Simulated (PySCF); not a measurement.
## Worked example for methylene chloride: ionisation energy to the radical cation

Structure: `ClCCl` (CH2Cl2).

Level of theory: ωB97X-D3(BJ)/ma-def2-TZVP single points in PySCF, grid level 2; every species was optimised with PBE0-D3(BJ)/def2-SVP. Zero-point energies come from unscaled PBE0-D3(BJ)/def2-SVP harmonic frequencies.

```
         state       structure       E / Eh
        parent          parent  -959.780137
radical cation          parent  -959.357095
radical cation  radical cation  -959.362145
        parent  radical cation  -959.773007
```

Zero-point energy of the radical cation less that of the parent: -0.096 eV. 1 Eh = 27.2114 eV.

Problem. Work out the vertical and adiabatic ionisation energy.

Solution. Vertical: (-959.357095) − (-959.780137) = 0.423042 Eh = 11.51 eV. Adiabatic: 0.417992 Eh = 11.374 eV, and 11.28 eV with zero-point energy.

Problem. And the inner reorganisation energy of self-exchange?

Solution. The radical cation relaxes by 137.4 meV and the parent by 194.0 meV, so λ = 331 meV.

Known limits: spin-orbit coupling is left out of the energies, which matters for open shells on the heavier atoms.

---

## Worked example for cyclopentadiene: ionisation energy to the radical cation

Structure: `C1=CCC=C1` (C5H6).

Computed at ωB97X-D3(BJ)/ma-def2-TZVP // PBE0-D3(BJ)/def2-SVP with PySCF (density fitting, grid level 2). The prefix ma- adds one diffuse s and one diffuse p function on all atoms but H. Zero-point energies come from unscaled PBE0-D3(BJ)/def2-SVP harmonic frequencies.

```
         state       structure       E / Eh
        parent          parent  -194.270430
radical cation          parent  -193.958497
radical cation  radical cation  -193.964135
        parent  radical cation  -194.261419
```

Zero-point energy of the radical cation less that of the parent: -0.012 eV. 1 Eh = 27.2114 eV.

Q: Work out the vertical and adiabatic ionisation energy.

A: Vertical: (-193.958497) − (-194.270430) = 0.311933 Eh = 8.49 eV. Adiabatic: 0.306295 Eh = 8.335 eV, and 8.32 eV with zero-point energy.

Q: And the inner reorganisation energy of self-exchange?

A: The radical cation relaxes by 153.4 meV and the parent by 245.2 meV, so λ = 399 meV.

---

# Worked example for disulfane: proton affinity at atom S1

Structure: `SS` (H2S2). Non-hydrogen atoms are numbered in `[SH:1][SH:2]`.

Energies: M06-2X/def2-TZVP (PySCF, density fitting, integration grid level 3) on PBE-D3(BJ)/def2-SVP structures. Thermal corrections: PBE-D3(BJ)/def2-SVP frequencies, unscaled, ideal gas at 298.15 K and 1 bar, quasi-RRHO entropy.

Step: `S[SH2+]` → `SS` + H⁺.

```tsv
species	charge	multiplicity	E / Eh
S[SH2+]	1	1	-797.849733
SS	0	1	-797.568058
```

Thermal terms, products less reactant: Δ(H − E) = -19.64 kJ/mol, Δ(G − E) = -47.76 kJ/mol (the bare proton has no electronic energy, H = 5/2 RT). 1 Eh = 2625.50 kJ/mol.

What are ΔE, ΔH and ΔG of this step?

ΔE = 0.281675 Eh = 739.54 kJ/mol; ΔH = 719.9 kJ/mol; ΔG = 691.8 kJ/mol, all in the gas phase at 298.15 K and 1 bar. The digits show the arithmetic; the method itself can be off by 10 kJ/mol or more.

Cost: 13 timed runs behind this (inputs of 4 to 11 atoms) took 2.3 s to 8.7 min of wall time each (median 10 s), on one thread of various Arm Neoverse and Intel Xeon processors. The hosts were shared with other jobs.
